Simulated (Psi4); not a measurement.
# SiPH5 (SMILES [SiH3]P) at PBE/cc-pVDZ (sweep point 7)

What is the vertical ionisation energy of SiPH5 at PBE/cc-pVDZ (sweep point 7)? 

The calculation is run with Psi4 1.11.

4 further runs of the same task are left out: 4 set aside as unsound or not needed.

## Step 1: The system as given

SiPH5 has 7 atoms, charge 0, and is taken as a singlet. As SMILES, `[SiH3]P`. The shape is that of a GFN2-xTB optimisation.

Bond lengths: Si1–P2 2.234 Å, Si1–H3 1.462 Å, Si1–H4 1.462 Å, Si1–H5 1.465 Å, P2–H6 1.383 Å, P2–H7 1.383 Å. Angles: Si1–P2–H6 95.7°, Si1–P2–H7 95.8°, P2–Si1–H3 106.9°, P2–Si1–H4 106.8°, P2–Si1–H5 113.1°, H6–P2–H7 92.2°, H3–Si1–H4 111.1°, H3–Si1–H5 109.5°, H4–Si1–H5 109.5°.

## Step 2: The energy at PBE/cc-pVDZ (sweep point 7)

Contents of input.dat:

```
memory 1.6 GB

molecule {
  Si    -0.640830    -0.361550    -0.395920
  P      1.061310    -0.009120     1.007680
  H     -1.825500    -0.602940     0.426340
  H     -0.298920    -1.544330    -1.184630
  H     -0.890510     0.768910    -1.293660
  H      0.664680     1.260240     1.387120
  H      1.929760     0.488790     0.053060
  symmetry c1
}

set {
  basis cc-pVDZ
  puream true
  scf_type pk
  dft_radial_points 150
  dft_spherical_points 974
}

e, wfn = energy("pbe", return_wfn=True)
```

Command:

```sh
psi4 -n 1 input.dat output.dat
```

output.dat:

```text
[...]
  Running in c1 symmetry.
[...]
  Nuclear repulsion =   91.502975466955917
[...]
  Multiplicity = 1
[...]
  Nalpha       = 17
  Nbeta        = 17
[...]
    Number of basis functions: 61
[...]
   @RKS iter   1:  -633.41945551658546   -1.75000e-01   5.25460e-03 ADIIS/DIIS
[...]
   @RKS iter   8:  -633.50604462390390   -1.40162e-08   5.72163e-07 DIIS
[...]
    Orbital Energies [Eh]
    ---------------------
    Doubly Occupied:
       1A    -76.308272     2A    -65.424520     3A     -6.300667
       4A     -5.061154     5A     -4.518533     6A     -4.517501
       7A     -4.513882     8A     -3.472784     9A     -3.471585
      10A     -3.471530    11A     -0.594894    12A     -0.478579
      13A     -0.358690    14A     -0.326478    15A     -0.310447
      16A     -0.291973    17A     -0.230916
[...]
  @RKS Final Energy:  -633.50604462390390
   => Energetics <=
    Nuclear Repulsion Energy =             91.5029754669559168
    One-Electron Energy =               -1058.3390212177848753
    Two-Electron Energy =                 379.0203049712832239
    DFT Exchange-Correlation Energy =     -45.6903038443582901
    Empirical Dispersion Energy =           0.0000000000000000
    VV10 Nonlocal Energy =                  0.0000000000000000
    Total Energy =                       -633.5060446239039038
[...]
 Multipole Moments:
 ------------------------------------------------------------------------------------
     Multipole            Electronic (a.u.)      Nuclear  (a.u.)        Total (a.u.)
 ------------------------------------------------------------------------------------
 L = 1.  Multiply by 2.5417464519 to convert [e a0] to [Debye]
 Dipole X            :          2.1763529           -2.2444638           -0.0681109
 Dipole Y            :         -0.7088160            0.9415574            0.2327414
 Dipole Z            :          2.4667433           -2.6650463           -0.1983030
 Magnitude           :                                                    0.3132598
[...]
```

Wall time 25 s (1 thread of Intel Xeon Platinum 8488C (Sapphire Rapids), shared host); peak memory 1.2 GiB.

## Step 3: The doublet cation at the same level

Contents of calc.dat:

```
memory 1600 mb

molecule system {
  1 2
  Si    -0.640830    -0.361550    -0.395920
  P      1.061310    -0.009120     1.007680
  H     -1.825500    -0.602940     0.426340
  H     -0.298920    -1.544330    -1.184630
  H     -0.890510     0.768910    -1.293660
  H      0.664680     1.260240     1.387120
  H      1.929760     0.488790     0.053060
  units angstrom
  symmetry c1
}

set basis cc-pVDZ
set reference uks
set puream true
set scf_type pk
set dft_radial_points 150
set dft_spherical_points 974
set maxiter 150

E = energy("pbe")
```

Command:

```sh
psi4 -n 1 calc.dat calc.out
```

calc.out:

```text
[...]
  Running in c1 symmetry.
[...]
  Nuclear repulsion =   91.502975466955917
[...]
  Multiplicity = 2
[...]
  Nalpha       = 17
  Nbeta        = 16
[...]
    Number of basis functions: 61
[...]
   @UKS iter   1:  -633.09681562252388    1.47640e-01   3.89667e-03 ADIIS/DIIS
[...]
   @UKS iter  10:  -633.15269820392268   -1.03013e-08   5.31781e-07 DIIS
[...]
   @S^2 Observed:                7.536306213E-01
[...]
    Orbital Energies [Eh]
    ---------------------
    Alpha Occupied:
       1A    -76.618213     2A    -65.651423     3A     -6.608596
       4A     -5.288701     5A     -4.830527     6A     -4.823649
       7A     -4.822086     8A     -3.703405     9A     -3.698035
      10A     -3.697027    11A     -0.871935    12A     -0.705500
      13A     -0.613861    14A     -0.576139    15A     -0.529354
      16A     -0.519421    17A     -0.513929
    Alpha Virtual:
      18A     -0.245306    19A     -0.243300    20A     -0.204156
      21A     -0.182151    22A     -0.177845    23A     -0.129369
      24A     -0.007049    25A      0.006538    26A      0.018057
[...]
  @UKS Final Energy:  -633.15269820392268
   => Energetics <=
    Nuclear Repulsion Energy =             91.5029754669559168
    One-Electron Energy =               -1049.6061056911266860
    Two-Electron Energy =                 370.3525963672071271
    DFT Exchange-Correlation Energy =     -45.4021643469591325
    Empirical Dispersion Energy =           0.0000000000000000
    VV10 Nonlocal Energy =                  0.0000000000000000
    Total Energy =                       -633.1526982039226823
[...]
 Multipole Moments:
 ------------------------------------------------------------------------------------
     Multipole            Electronic (a.u.)      Nuclear  (a.u.)        Total (a.u.)
 ------------------------------------------------------------------------------------
 L = 1.  Multiply by 2.5417464519 to convert [e a0] to [Debye]
 Dipole X            :          2.6791711           -2.2444638            0.4347074
 Dipole Y            :         -0.5156539            0.9415574            0.4259035
 Dipole Z            :          2.8293149           -2.6650463            0.1642686
 Magnitude           :                                                    0.6303558
[...]
```

It took 39 s on 1 thread of Intel Xeon Platinum 8488C (Sapphire Rapids), shared host; peak memory 1.2 GiB.

## Step 4: Outcome

At PBE/cc-pVDZ (sweep point 7):

| quantity | value |
| --- | --- |
| singlet SiPH5: total energy | -633.50604 Eh |
| singlet SiPH5: dipole moment | 0.80 D |
| singlet SiPH5: HOMO energy | -6.28 eV |
| singlet SiPH5: LUMO energy | -0.09 eV |
| singlet SiPH5: HOMO–LUMO gap | 6.19 eV |
| doublet cation: total energy | -633.15270 Eh |
| doublet cation: HOMO energy (highest over α and β) | -13.97 eV |
| doublet cation: LUMO energy (lowest over α and β) | -12.83 eV |
| doublet cation: ⟨S²⟩ | 0.754 |
| vertical ionisation energy (to the doublet cation) | 9.615 eV |

What this shows: Removing an electron at fixed nuclei costs 9.62 eV (928 kJ/mol). The negative HOMO energy of the first species, 6.28 eV, lies 3.33 eV below that difference.
